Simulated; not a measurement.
Input for the program: FCI/cc-pVDZ on CH, 2S+1 = 2, a point of a bond scan (R = 1.124 Å).

Input:
```yaml
crystal:
  periodic: [false, false, false]
  atoms:
    - {symbol: C, position_ang: [-0.00000000, -0.00000000, -0.16050996]}
    - {symbol: H, position_ang: [0.00000000, 0.00000000, 0.96305976]}
basis:
  gaussian:
    orbitals: cc-pVDZ
magnetization: {spin_polarized: false, initial_magnetization: 1}
correlation: {method: fci, electrons: outside_noble_gas}
```

The head of its log:

```
WARN dft: RAYON_NUM_THREADS=1 ignored (pool sized by the plan → 1); use --threads N
Functional definition: HF
integrals: 0.00 GiB planned
313 factors; integrals over basis functions are off by at most 1.7e-7 eV
mean field: 0.04 GiB planned
mean field evaluation 1: about -1040.9851 eV, gradient 8.0e0 eV
mean field evaluation 2: about -1040.9849 eV, gradient 8.0e0 eV
mean field evaluation 4: about -1041.3435 eV, gradient 5.9e-1 eV
mean field evaluation 8: about -1041.3461 eV, gradient 1.3e-4 eV
mean field evaluation 16: about -1041.3461 eV, gradient 1.0e-4 eV
mean field -1041.34611208 eV, -38.2687637693 hartree, gradient 1.2e-6 eV, S^2 0.750000; 2 other end points of the search recorded, 0 dependent functions left out
mean field evaluation 32: about -1041.5048 eV, gradient 6.9e-1 eV
1 core orbitals not correlated
reference -1041.34611208 eV, -38.2687637693 hartree; 3, 2 occupied and 15, 16 virtual orbitals, 313 factors
```

Question: Predict the final total energy.

Answer: -38.3804 hartree.
